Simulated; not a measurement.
Breaking the C1–N2 bond in CN (multiplicity 2 held). Energies count from the point at 1.162 Å.


Restricted levels (R-, RO-) in cc, def2 and unpolarised 6-31G sets keep to the state of the molecule at rest. Unrestricted levels (U-) break spin symmetry where that is lower. Left out are points that failed, MP2 points that dive below the minimum, coupled-cluster points behind a jump of the amplitudes or a sharp parting from full CI or MRCI, small-basis points behind a change of solution, and semi-empirical points at long bonds. Curves can end on different states.

Frozen-core correlation.

The values were computed with Gaussian orbitals.

Energies in eV.

```tsv
R (Å)	RO-HF/cc-pVTZ	RO-PBE/cc-pVTZ	U-r2SCAN/cc-pVTZ	RO-wB97X-V/cc-pVTZ	U-SCS-MP2/cc-pVTZ
0.930	4.39	5.58	5.31	5.26	4.78
1.046	0.52	1.15	1.03	0.98	0.53
1.162	0.00	0.00	0.00	0.00	0.00
1.278	1.09	0.44	0.55	0.61	1.34
1.395	2.80	1.58	1.77	1.91	1.99
1.569	5.33	3.62	3.44	4.20	3.78
1.743	7.68	5.52	4.90	6.35	5.20
2.034	left out	7.95	6.46	9.28	6.74
2.324	13.57	9.57	7.19	11.43	6.82
2.673	15.78	10.78	7.51	12.80	6.79
3.138	17.79	11.65	7.65	13.80	6.78
3.719	19.36	12.09	7.70	14.51	6.78
4.649	20.74	12.29	7.72	15.13	6.79
```

Doubts at one or more of the structures used: a restricted determinant that unrestricted orbitals would lower (RO-HF/cc-pVTZ, RO-PBE/cc-pVTZ, RO-wB97X-V/cc-pVTZ); a spin-contaminated determinant (U-r2SCAN/cc-pVTZ, U-SCS-MP2/cc-pVTZ).
